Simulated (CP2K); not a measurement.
# A workflow on C3H5ClF2 (1-chloro-2,2-difluoropropane)

We compute a structure relaxation (PM3), then the harmonic vibrations of C3H5ClF2 (1-chloro-2,2-difluoropropane). 

The calculation is run with CP2K 2026.2.

4 further runs of the same task are left out: 1 that didn't finish, 3 set aside as unsound or not needed.

## 1. The molecule

The species is C3H5ClF2 (11 atoms), meant as a singlet with charge 0. As SMILES, `CC(F)(F)CCl`. All atoms were displaced at random from a relaxed shape. The run starts from this shape.

Bond lengths: C1–C2 1.487 Å, C2–F3 1.419 Å, C2–F4 1.375 Å, C2–C5 1.481 Å, C5–Cl6 1.790 Å, C1–H7 1.173 Å, C1–H8 1.072 Å, C1–H9 1.163 Å, C5–H10 1.091 Å, C5–H11 1.107 Å. Some angles: C1–C2–F3 109.5°, C1–C2–F4 111.6°, C1–C2–C5 113.1°, F3–C2–F4 106.4°, F3–C2–C5 113.2°, F4–C2–C5 102.8°, C2–C5–Cl6 113.6°, C2–C1–H7 111.9°, C2–C1–H8 117.9°, C2–C1–H9 110.6°.

## 2. A structure relaxation at PM3 (run 1)

Contents of calc.inp:

```
&GLOBAL
  PROJECT_NAME calc
  RUN_TYPE GEO_OPT
  PRINT_LEVEL LOW
&END GLOBAL

&FORCE_EVAL
  METHOD QS
  &DFT
    &QS
      METHOD PM3
      EPS_DEFAULT 1.0E-10
      &SE
        &COULOMB
          CUTOFF [angstrom] 50
          RC_RANGE [angstrom] 0
        &END COULOMB
        &EXCHANGE
          CUTOFF [angstrom] 50
          RC_RANGE [angstrom] 0
        &END EXCHANGE
      &END SE
    &END QS
    &POISSON
      PERIODIC NONE
      POISSON_SOLVER ANALYTIC
    &END POISSON
    &SCF
      SCF_GUESS ATOMIC
      EPS_SCF 1.0E-07
      MAX_SCF 100
      ADDED_MOS 2
      &DIAGONALIZATION
        ALGORITHM STANDARD
      &END DIAGONALIZATION
      &MIXING
        METHOD DIRECT_P_MIXING
        ALPHA 0.4
      &END MIXING
    &END SCF
    &PRINT
      &MOMENTS
        PERIODIC F
        REFERENCE COM
        MAX_MOMENT 1
      &END MOMENTS
      &MULLIKEN OFF
      &END MULLIKEN
      &HIRSHFELD OFF
      &END HIRSHFELD
    &END PRINT
  &END DFT
  &SUBSYS
    &CELL
      ABC 16 15.8 15.3
      PERIODIC NONE
    &END CELL
    &COORD
      C     -1.091741    -0.233874    -0.555716
      C     -0.013938    -0.365977     0.459473
      F     -0.531531    -0.048696     1.742292
      F      0.451686    -1.657519     0.537570
      C      1.204892     0.403078     0.116573
      Cl     0.911978     2.157461    -0.082107
      H     -2.027707    -0.888347    -0.287158
      H     -0.867183    -0.518727    -1.564656
      H     -1.578117     0.821255    -0.500945
      H      1.631662     0.038692    -0.818811
      H      1.958543     0.288056     0.918801
    &END COORD
    &TOPOLOGY
      &CENTER_COORDINATES
      &END CENTER_COORDINATES
    &END TOPOLOGY
  &END SUBSYS
&END FORCE_EVAL

&MOTION
  &GEO_OPT
    OPTIMIZER BFGS
    MAX_ITER 100
    MAX_FORCE 1.0E-04
    RMS_FORCE 6.7E-05
  &END GEO_OPT
  &PRINT
    &TRAJECTORY
      &EACH
        GEO_OPT 1
      &END EACH
    &END TRAJECTORY
    &FORCES ON
      &EACH
        GEO_OPT 1
      &END EACH
    &END FORCES
    &RESTART OFF
    &END RESTART
    &RESTART_HISTORY OFF
    &END RESTART_HISTORY
  &END PRINT
&END MOTION
```

Command:

```console
OMP_NUM_THREADS=1 cp2k.psmp -i calc.inp > calc.out 2>&1
```

Standard output:

```text
CP2K| version string:                                       CP2K version 2026.2
[...]
 GLOBAL| Method name                                                        CP2K
[...]
 GLOBAL| Run type                                                        GEO_OPT
[...]
                             - Atoms:                                         11
[...]
                             - Spherical basis functions:                     29
[...]
 Number of electrons:                                                         38
[...]
     1 P_Mix/Diag. 0.40E+00    0.0     0.78001167       -52.8259042206 -5.28E+01
[...]
  *** SCF run converged in    22 steps ***
[...]
 ENERGY| Total FORCE_EVAL ( QS ) energy [hartree]            -59.914120668487655
[...]
 OPT| Step number                                                              0
[...]
 OPT| Total energy [hartree]                                      -59.9141206685
[...]
 OPT| Step number                                                             24
[...]
 OPT| Total energy [hartree]                                      -59.9358775999
[...]
 OPT| Step number                                                             25
[...]
 OPT| Total energy [hartree]                                      -59.9358776852
[...]
 ***                    GEOMETRY OPTIMIZATION COMPLETED                      ***
[...]
     9 DIIS/Diag.  0.12E-06    0.0     0.00000005       -59.9358776852 -2.27E-13
  *** SCF run converged in     9 steps ***
  Core-core repulsion energy [eV]:                           3431.00950362718777
  Core Hamiltonian energy [eV]:                             -2653.10550922692983
  Two-electron integral energy [eV]:                        -4817.68433774519508
  Electronic energy [eV]:                                   -5061.94767809952737
  Total energy [eV]:                                        -1630.93817447233982
  Atomic reference energy [eV]:                              1625.70931847003726
  Heat of formation [kcal/mol]:                              -120.58029350076919
[...]
 SE_DIPOLE| Moment [Debye]         -0.29121059      -0.18564615       1.95426697
 SE_DIPOLE| Derivative [a.u.]       0.00000000       0.00000000       0.00000000
 ENERGY| Total FORCE_EVAL ( QS ) energy [hartree]            -59.935877685227780
[...]
```

It took 2.1 s on 1 thread of AMD EPYC 7R43 (Zen 3), shared host; peak memory 0.18 GiB.

Steps, from the record of the run:

```csv
step,energy from the first frame kept (eV),largest force (eV/Å)
1,0.0000,3.0079
3,-0.1827,0.2962
5,-0.1967,0.1185
7,-0.2000,0.0907
9,-0.2017,0.0408
11,-0.2034,0.0776
13,-0.2063,0.1078
15,-0.2090,0.0488
17,-0.2094,0.0129
19,-0.2095,0.0207
21,-0.2099,0.0442
23,-0.2103,0.0196
25,-0.2103,0.0018
26,-0.2103,0.0018
```

After the run. Bond lengths: C1–C2 1.542 Å, C2–F3 1.363 Å, C2–F4 1.364 Å, C2–C5 1.551 Å, C5–Cl6 1.763 Å, C1–H7 1.097 Å, C1–H8 1.096 Å, C1–H9 1.097 Å, C5–H10 1.104 Å, C5–H11 1.105 Å. Some angles: C1–C2–F3 111.5°, C1–C2–F4 111.3°, C1–C2–C5 110.8°, F3–C2–F4 102.0°, F3–C2–C5 110.4°, F4–C2–C5 110.6°, C2–C5–Cl6 108.4°, C2–C1–H7 111.5°, C2–C1–H8 110.6°, C2–C1–H9 110.1°.

## 3. The harmonic vibrations at PM3 (run 2)

Contents of molecule.xyz:

```xyz
11

C      6.896335     7.394575     6.994957
C      8.008303     7.255631     8.053792
F      7.566237     7.615849     9.291457
F      8.351019     5.949113     8.245001
C      9.252050     8.093529     7.658613
Cl     8.821842     9.801690     7.741198
H      5.989449     6.852650     7.289874
H      7.230679     6.995176     6.030243
H      6.634037     8.451782     6.860796
H      9.576972     7.837217     6.635655
H     10.102017     7.898474     8.336706
```

Contents of calc.py:

```python
import numpy as np
from ase.io import read
from ase.calculators.cp2k import CP2K
from ase.vibrations import Vibrations
from ase.thermochemistry import IdealGasThermo

atoms = read("molecule.xyz")
atoms.set_cell([16.1, 15.9, 15.3])
atoms.center()
template = """
&FORCE_EVAL
  METHOD Quickstep
  &DFT
    &QS
      METHOD PM3
      EPS_DEFAULT 1.0E-10
      &SE
        &COULOMB
          CUTOFF [angstrom] 50
          RC_RANGE [angstrom] 0
        &END COULOMB
        &EXCHANGE
          CUTOFF [angstrom] 50
          RC_RANGE [angstrom] 0
        &END EXCHANGE
      &END SE
    &END QS
    &POISSON
      PERIODIC NONE
      POISSON_SOLVER ANALYTIC
    &END POISSON
    # self-consistent field
    &SCF
      SCF_GUESS ATOMIC
      EPS_SCF 1.0E-08
      MAX_SCF 100
      ADDED_MOS 2
      &DIAGONALIZATION
        ALGORITHM STANDARD
      &END DIAGONALIZATION
      &MIXING
        METHOD DIRECT_P_MIXING
        ALPHA 0.4
      &END MIXING
    &END SCF
    &PRINT
      &MOMENTS
        PERIODIC F
        REFERENCE COM
        MAX_MOMENT 1
      &END MOMENTS
      &MULLIKEN OFF
      &END MULLIKEN
      &HIRSHFELD OFF
      &END HIRSHFELD
    &END PRINT
  &END DFT
  &SUBSYS
  &END SUBSYS
&END FORCE_EVAL
"""
calculator = CP2K(command="cp2k.psmp -s", label="molecule", inp=template, basis_set=None, basis_set_file=None, potential_file=None, pseudo_potential=None, xc=None, cutoff=None, max_scf=None, charge=None, uks=False,
            force_eval_method=None, print_level="LOW", poisson_solver=None, stress_tensor=False)
atoms.calc = calculator
energy = atoms.get_potential_energy()
print(f"energy {energy:.6f} eV")
vib = Vibrations(atoms, delta=0.005)
vib.run()
vib.summary()
modes = vib.get_energies()[-27:]
thermo = IdealGasThermo(vib_energies=modes, potentialenergy=energy, atoms=atoms, geometry="nonlinear", symmetrynumber=1, spin=0, ignore_imag_modes=True)
thermo.get_gibbs_energy(temperature=200, pressure=101325.0)
```

Command:

```console
OMP_NUM_THREADS=1 python calc.py
```

Standard output:

```text
energy -1630.938174 eV
---------------------
  #    meV     cm^-1
---------------------
  0    0.6i      4.9i
  1    0.3i      2.7i
  2    0.3i      2.2i
  3    0.0       0.0
  4    0.0       0.1
  5    0.0       0.2
  6    9.9      79.4
  7   21.1     170.5
  8   24.9     200.6
  9   42.1     339.2
 10   43.5     350.6
 11   56.3     453.8
 12   66.4     535.2
 13   70.0     564.7
 14   92.8     748.7
 15  109.5     882.9
 16  113.0     911.0
 17  122.9     991.3
 18  123.4     995.4
 19  134.0    1080.9
 20  150.7    1215.4
 21  154.5    1245.8
 22  169.7    1368.5
 23  170.8    1377.6
 24  172.0    1387.2
 25  173.1    1396.3
 26  183.8    1482.7
 27  188.8    1522.4
 28  373.9    3015.9
 29  380.7    3070.8
 30  383.6    3094.2
 31  384.5    3101.2
 32  394.7    3183.1
---------------------
Zero-point energy: 2.155 eV
Enthalpy components at T = 200.00 K:
===============================
Enthalpy components at T = 200.00 K:
===============================
E_pot              -1630.938 eV
E_ZPE                  2.155 eV
Cv_trans (0->T)        0.026 eV
Cv_rot (0->T)          0.026 eV
Cv_vib (0->T)          0.043 eV
-------------------------------
U                  -1628.688 eV
===============================
(C_v -> C_p)           0.017 eV
-------------------------------
H                  -1628.671 eV
===============================

Entropy components at T = 200.00 K and P = 101325.0 Pa:
=================================================
{"":15s}{"S":13s}     {"T*S:13s}
S_trans (1 bar)    0.0016550 eV/K        0.331 eV
S_rot              0.0011387 eV/K        0.228 eV
S_elec             0.0000000 eV/K        0.000 eV
S_vib              0.0003628 eV/K        0.073 eV
S (1 bar -> P)    -0.0000011 eV/K       -0.000 eV
-------------------------------------------------
S                  0.0031553 eV/K        0.631 eV
=================================================

Free energy components at T = 200.00 K and P = 101325.0 Pa:
=======================
    H      -1628.671 eV
 -T*S         -0.631 eV
-----------------------
    G      -1629.302 eV
=======================
```

molecule.out (excerpt; [...] marks lines left out):

```text
CP2K| version string:                                       CP2K version 2026.2
[...]
 GLOBAL| Method name                                                        CP2K
[...]
 GLOBAL| Run type                                                   ENERGY_FORCE
[...]
 *** WARNING in qs_kind_types.F:2264 :: Information provided in the input ***
 *** file regarding BASIS for KIND <C> will be ignored!                   ***
 *** WARNING in qs_kind_types.F:2264 :: Information provided in the input ***
 *** file regarding BASIS for KIND <F> will be ignored!                   ***
 *** WARNING in qs_kind_types.F:2264 :: Information provided in the input ***
 *** file regarding BASIS for KIND <Cl> will be ignored!                  ***
 *** WARNING in qs_kind_types.F:2264 :: Information provided in the input ***
 *** file regarding BASIS for KIND <H> will be ignored!                   ***
[...]
 Number of electrons:                                                         38
[...]
     1 P_Mix/Diag. 0.40E+00    0.0     0.01006305       -59.9355519523 -5.99E+01
[...]
    23 DIIS/Diag.  0.11E-07    0.0     9.9450E-09       -59.9358551473  4.26E-14
  *** SCF run converged in    23 steps ***
  Core-core repulsion energy [eV]:                           3430.97017221937313
  Core Hamiltonian energy [eV]:                             -2653.13649277211198
  Two-
```

It took 5.7 s on 1 thread of AMD EPYC 7R43 (Zen 3), shared host; peak memory 0.18 GiB.

## 4. Summary of results

| quantity | value |
| --- | --- |
| run 1, PM3: total energy at the end | -59.93588 Eh |
| run 1, PM3: dipole moment | 1.98 D |
| run 1, PM3: heat of formation | -120.6 kcal/mol |
| run 2, PM3: total energy | -59.93587 Eh |
| run 2, PM3: lowest harmonic wavenumber | 79 cm⁻¹ |
| run 2, PM3: highest harmonic wavenumber | 3183 cm⁻¹ |
| run 2, PM3: zero-point energy | 207.9 kJ/mol |
| run 2, PM3: ideal-gas entropy at 200 K (symmetry number 1 as used) | 72.8 cal/(mol K) |

What this shows: The optimisation (run 1, PM3) took 25 steps. All 27 modes (run 2, PM3) are real, so the shape is a minimum at this level.
